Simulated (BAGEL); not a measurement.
# C4H7 (SMILES CC1[CH]C1) at UHF/STO-3G (density fitting with qzvpp-jkfit)

Aim: the energy change on altering one bond length of C4H7 at UHF/STO-3G (density fitting with qzvpp-jkfit), from 2 runs. 

The results are computed with BAGEL 1.2.2.

4 further runs of the same task are left out: 3 that didn't finish, 1 set aside as unsound or not needed.

**1. The system as given**

The species is C4H7 (11 atoms), meant as a doublet with charge 0. SMILES: `CC1[CH]C1`. The shape is that of a GFN2-xTB optimisation.

Bond lengths: C1–C2 1.513 Å, C2–C3 1.463 Å, C2–C4 1.521 Å, C3–C4 1.462 Å, C1–H5 1.089 Å, C1–H6 1.089 Å, C1–H7 1.087 Å, C2–H8 1.090 Å, C3–H9 1.069 Å, C4–H10 1.086 Å, C4–H11 1.082 Å. Some angles: C1–C2–C3 121.1°, C1–C2–C4 118.7°, C3–C2–C4 58.6°, C2–C3–C4 62.7°, C2–C4–C3 58.7°, C1–C2–H8 112.5°, C3–C2–H8 117.8°, C4–C2–H8 118.3°, C2–C1–H5 110.6°, C2–C1–H6 110.2°.

**2. A single-point energy at UHF/STO-3G (density fitting with qzvpp-jkfit)**

job.json reads:

```json
{ "bagel": [

{
  "title": "molecule",
  "basis": "sto-3g",
  "df_basis": "qzvpp-jkfit",
  "angstrom": true,
  "geometry": [
    { "atom": "C", "xyz": [   -0.781710,    1.129540,   -0.309880 ] },
    { "atom": "C", "xyz": [   -0.351880,   -0.197900,    0.274640 ] },
    { "atom": "C", "xyz": [    0.940230,   -0.345770,    0.944130 ] },
    { "atom": "C", "xyz": [    0.798120,   -0.946270,   -0.381190 ] },
    { "atom": "H", "xyz": [   -1.476390,    0.977450,   -1.134180 ] },
    { "atom": "H", "xyz": [   -1.276000,    1.731680,    0.450390 ] },
    { "atom": "H", "xyz": [    0.082030,    1.678230,   -0.677000 ] },
    { "atom": "H", "xyz": [   -1.192300,   -0.776670,    0.657840 ] },
    { "atom": "H", "xyz": [    1.218320,   -0.765590,    1.887240 ] },
    { "atom": "H", "xyz": [    0.770900,   -2.026520,   -0.486980 ] },
    { "atom": "H", "xyz": [    1.268680,   -0.458170,   -1.225020 ] }
  ]
},
{ "title": "uhf", "nopen": 1 },
{ "title": "print", "file": "orbitals.molden", "orbitals": true }

]}
```

Command:

```
$ BAGEL_NUM_THREADS=1 BAGEL job.json > job.out
```

The program printed:

```text
* using 1 threads per process

  ===============================================================
  ===============================================================

  *** Geometry ***

  { "atom" : "C", "xyz" : [     -1.477218,      2.134521,     -0.585588 ] },
  { "atom" : "C", "xyz" : [     -0.664957,     -0.373977,      0.518994 ] },
  { "atom" : "C", "xyz" : [      1.776777,     -0.653411,      1.784147 ] },
  { "atom" : "C", "xyz" : [      1.508228,     -1.788191,     -0.720345 ] },
  { "atom" : "H", "xyz" : [     -2.789973,      1.847113,     -2.143290 ] },
  { "atom" : "H", "xyz" : [     -2.411291,      3.272401,      0.851114 ] },
  { "atom" : "H", "xyz" : [      0.155014,      3.171395,     -1.279345 ] },
  { "atom" : "H", "xyz" : [     -2.253120,     -1.467694,      1.243137 ] },
  { "atom" : "H", "xyz" : [      2.302291,     -1.446755,      3.566367 ] },
  { "atom" : "H", "xyz" : [      1.456790,     -3.829568,     -0.920259 ] },
  { "atom" : "H", "xyz" : [      2.397458,     -0.865816,     -2.314952 ] },

  Number of auxiliary basis functions:      426

  Since a DF basis is specified, we compute 2- and 3-index integrals:
    o Being stored without compression. Storage requirement is 0.002 GB

  Number of basis functions:       27
  Number of electrons      :       31

    * METHOD: MOLECULE                             0.07

  *** Open-shell HF ***

  === Nuclear Repulsion ===
   116.7269965072

      * DIIS with orbital gradients will be used.

  === UHF iteration (sto-3g) ===
      0       -153.54586321          0.02045724           0.01
      1       -153.58795690          0.00698638           0.01
      2       -153.59356263          0.00258706           0.01
      3       -153.59485073          0.00094097           0.01
      4       -153.59516588          0.00026596           0.01
      5       -153.59527738          0.00006639           0.01
      6       -153.59529959          0.00002611           0.01
      7       -153.59530673          0.00001025           0.01
      8       -153.59530857          0.00000395           0.01
      9       -153.59530895          0.00000186           0.01
     10       -153.59530904          0.00000056           0.01
     11       -153.59530904          0.00000026           0.01
     12       -153.59530904          0.00000009           0.01
     13       -153.59530904          0.00000004           0.01
     14       -153.59530904          0.00000002           0.01
     15       -153.59530904          0.00000001           0.01
     16       -153.59530904          0.00000001           0.01
    * SCF iteration converged.

    * S^2 (UHF) is 0.7623

    * Permanent dipole moment:
           (    0.069643,     0.064949,    -0.029832) a.u.

    * METHOD: UHF                                  0.19

    * METHOD: PRINT                                0.00

  ===============================================================
```

It took 0.42 s on 1 thread of AMD EPYC 9R45 (Zen 5), shared host.

**3. The distorted shape at the same level**

hf.json reads:

```json
{ "bagel": [

{
  "title": "molecule",
  "basis": "sto-3g",
  "df_basis": "qzvpp-jkfit",
  "angstrom": true,
  "geometry": [
    { "atom": "C", "xyz": [      -0.910654,       1.527756,      -0.485229 ] },
    { "atom": "C", "xyz": [      -0.351880,      -0.197900,       0.274640 ] },
    { "atom": "C", "xyz": [       0.940230,      -0.345770,       0.944130 ] },
    { "atom": "C", "xyz": [       0.798120,      -0.946270,      -0.381190 ] },
    { "atom": "H", "xyz": [      -1.605334,       1.375666,      -1.309529 ] },
    { "atom": "H", "xyz": [      -1.404944,       2.129896,       0.275041 ] },
    { "atom": "H", "xyz": [      -0.046914,       2.076446,      -0.852349 ] },
    { "atom": "H", "xyz": [      -1.192300,      -0.776670,       0.657840 ] },
    { "atom": "H", "xyz": [       1.218320,      -0.765590,       1.887240 ] },
    { "atom": "H", "xyz": [       0.770900,      -2.026520,      -0.486980 ] },
    { "atom": "H", "xyz": [       1.268680,      -0.458170,      -1.225020 ] }
  ]
},

{
  "title": "uhf",
  "nopen": 1
},

{
  "title": "print",
  "file": "orbitals.molden",
  "orbitals": true
}

]}
```

Command:

```
$ BAGEL_NUM_THREADS=1 BAGEL hf.json > hf.out
```

The program printed:

```text
* using 1 threads per process

  ===============================================================
  ===============================================================

  *** Geometry ***

  { "atom" : "C", "xyz" : [     -1.720887,      2.887040,     -0.916950 ] },
  { "atom" : "C", "xyz" : [     -0.664957,     -0.373977,      0.518994 ] },
  { "atom" : "C", "xyz" : [      1.776777,     -0.653411,      1.784147 ] },
  { "atom" : "C", "xyz" : [      1.508228,     -1.788191,     -0.720345 ] },
  { "atom" : "H", "xyz" : [     -3.033642,      2.599632,     -2.474651 ] },
  { "atom" : "H", "xyz" : [     -2.654959,      4.024920,      0.519752 ] },
  { "atom" : "H", "xyz" : [     -0.088655,      3.923914,     -1.610706 ] },
  { "atom" : "H", "xyz" : [     -2.253120,     -1.467694,      1.243137 ] },
  { "atom" : "H", "xyz" : [      2.302291,     -1.446755,      3.566367 ] },
  { "atom" : "H", "xyz" : [      1.456790,     -3.829568,     -0.920259 ] },
  { "atom" : "H", "xyz" : [      2.397458,     -0.865816,     -2.314952 ] },

  Number of auxiliary basis functions:      426

  Since a DF basis is specified, we compute 2- and 3-index integrals:
    o Being stored without compression. Storage requirement is 0.002 GB

  Number of basis functions:       27
  Number of electrons      :       31

    * METHOD: MOLECULE                             0.07

  *** Open-shell HF ***

  === Nuclear Repulsion ===
   109.6890040861

      * DIIS with orbital gradients will be used.

  === UHF iteration (sto-3g) ===
      0       -153.46116713          0.02092404           0.01
      1       -153.50689763          0.00731501           0.01
      2       -153.51425165          0.00286554           0.01
      3       -153.51629792          0.00089269           0.01
      4       -153.51671867          0.00031967           0.01
      5       -153.51699523          0.00015552           0.01
      6       -153.51713534          0.00011986           0.01
      7       -153.51727006          0.00009664           0.01
      8       -153.51753836          0.00005625           0.01
      9       -153.51765332          0.00003614           0.01
     10       -153.51770165          0.00001369           0.01
     11       -153.51770368          0.00000578           0.01
     12       -153.51770407          0.00000304           0.01
     13       -153.51770415          0.00000168           0.01
     14       -153.51770418          0.00000087           0.01
     15       -153.51770419          0.00000027           0.01
     16       -153.51770419          0.00000013           0.01
     17       -153.51770419          0.00000010           0.01
     18       -153.51770419          0.00000007           0.01
     19       -153.51770419          0.00000004           0.01
     20       -153.51770419          0.00000002           0.01
     21       -153.51770419          0.00000001           0.01
    * SCF iteration converged.

    * S^2 (UHF) is 0.8336

    * Permanent dipole moment:
           (    0.075373,     0.039382,    -0.030188) a.u.

    * METHOD: UHF                                  0.23

    * METHOD: PRINT                                0.00

  ===============================================================
```

It took 0.46 s on 1 thread of AMD EPYC 9R45 (Zen 5), shared host.

**4. Results**

At UHF/STO-3G (density fitting with qzvpp-jkfit):

```
                                                         quantity          value
                                        first shape: total energy  -153.59531 Eh
                                       first shape: dipole moment         0.25 D
                                                first shape: ⟨S²⟩          0.762
                                    distorted shape: total energy  -153.51770 Eh
                                   distorted shape: dipole moment         0.23 D
                                            distorted shape: ⟨S²⟩          0.834
energy change with the C1–C2 bond stretched from 1.513 to 1.967 Å       2.112 eV
```

What this shows: With the C1–C2 bond stretched from 1.513 to 1.967 Å the energy rises by 2.11 eV (49 kcal/mol). The first shape isn't relaxed at this level, so the change isn't measured from a minimum. The minimal basis adds a large error of its own.
